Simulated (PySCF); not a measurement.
A series of derivatives of CO

Parent skeleton `[CH3:1][OH:2]`; one hydrogen on atom 1 is replaced by X. Hydrogens on one atom are averaged.

How the numbers were obtained: structure optimised with PBE0-D3(BJ)/def2-SVP, shielding tensors at PBE0/pcSseg-1 (GIAO), in PySCF (single conformer, averaged over atoms made equivalent by symmetry, fast rotation or ring inversion, non-relativistic Hamiltonian, no solvent model).

Chemical shifts δ = σref − σ; TMS for ¹³C (σ = 184.41 ppm) and ¹H (σ = 31.27 ppm); ¹⁷O (σ = 334.56 ppm) against H2O, all at this level.

Parent (X = H): C1 52.5, O2 2.9, H(C1) 3.52 ppm. Effects are Δδ = δ(X) − δ(H), positive for deshielding.

**Question.** Order these by the shift of C1, most shielded first.
A. X = CH=NH
B. X = CH2SiH3
C. X = BF2
D. X = CH2CN
E. X = C(S)CH3

**Answer.** C (-3.3 ppm), D (+8.2 ppm), B (+10.2 ppm), A (+14.9 ppm), E (+26.6 ppm).

**Question.** Order these by the shift of H(C1), most shielded first.
A. X = BF2
B. X = CH2SiH3
C. X = CH=NMe
D. X = C(S)CH3

**Answer.** A (+0.12 ppm), B (+0.28 ppm), C (+0.72 ppm), D (+1.10 ppm).

**Question.** Order these by the shift of O2, most shielded first.
A. X = CH2SiH3
B. X = BF2
C. X = CH2CN
D. X = CH=NH
E. X = CH=NMe

**Answer.** B (-13.7 ppm), D (-4.2 ppm), E (+2.9 ppm), C (+32.3 ppm), A (+48.6 ppm).

Experimental scales use liquid or dissolved standards, which lie at an offset from isolated H2O (liquid H2O: subtract about 36 ppm).

Run times: 6 timed runs behind this (PBE0/pcSseg-1 NMR shielding; inputs of 6 to 12 atoms) needed 1.3 to 11 s of wall time each (median 7 s), on one thread (processor not recorded).
